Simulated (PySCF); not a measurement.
An unknown gives this computed stick spectrum. Method used: PySCF, TDDFT CAM-B3LYP/def2-SVPD, vertical, gas phase, core orbitals frozen in the response. Geometries: PBE0-D3(BJ)/def2-SVP, one conformer each.

| state | λ (nm) | f |
| --- | --- | --- |
| S1 | 172.5 | 0.015 |
| S2 | 161.2 | 0.011 |
| S3 | 157.7 | 0.022 |
| S4 | 153.6 | 0.016 |
| S5 | 151.4 | 0.0082 |
| S6 | 145.1 | 0.030 |
| S7 | 143.1 | 0.040 |
| S8 | 142.8 | 0.012 |
| S9 | 139.3 | 0.031 |
| S10 | 138.4 | 0.013 |

Orbital energies (eV): HOMO-3 -11.27, HOMO-2 -10.51, HOMO-1 -9.66, HOMO -8.69, LUMO 1.50, LUMO+1 1.92, LUMO+2 2.09.

Question: Which structure fits? All have the formula C4H8O.
A. `C/C=C\CO`
B. `C/C=C/OC`
C. `C1CC1OC`
D. `C=C(C)OC`

Answer: C. Its S1, at 7.19 eV, is the highest among the candidates; the nearest of the others has S1 at 6.72 eV. S1 is HOMO→LUMO (89%). Löwdin shares by element: HOMO oxygen 44%, carbon 39% or more (atoms not listed hold the other 18%); LUMO carbon 36% or more, hydrogen 17% or more (atoms not listed hold the other 46%). At the same level the other candidates give, for their lowest levels:
- `C/C=C/OC`: 198 nm (f 0.020); 188 nm (f 0.000); 180 nm (f 0.009); 179 nm (f 0.335); 162 nm (f 0.004); T1 4.29 eV; HOMO -7.68, LUMO 1.44 eV
- `C=C(C)OC`: 195 nm (f 0.031); 177 nm (f 0.318); 177 nm (f 0.005); 168 nm (f 0.004); 158 nm (f 0.013); T1 4.41 eV; HOMO -7.89, LUMO 1.39 eV
- `C/C=C\CO`: 184 nm (f 0.127); 177 nm (f 0.029); 171 nm (f 0.290); 165 nm (f 0.005); 161 nm (f 0.013); HOMO -8.63, LUMO 1.07 eV

Conformer computed: `[CH3:1][O:2][CH:3]1[CH2:4][CH2:5]1`: C1–O2–C3–C4 -152°.
Triplets come from the Tamm–Dancoff approximation.

Run times: 4 timed runs behind this (TDDFT CAM-B3LYP/def2-SVPD; inputs of 13 atoms) needed 31 to 95 s of wall time each, on one thread of Arm Neoverse N1 (where recorded). Some hosts were shared with other jobs, which can slow a run.
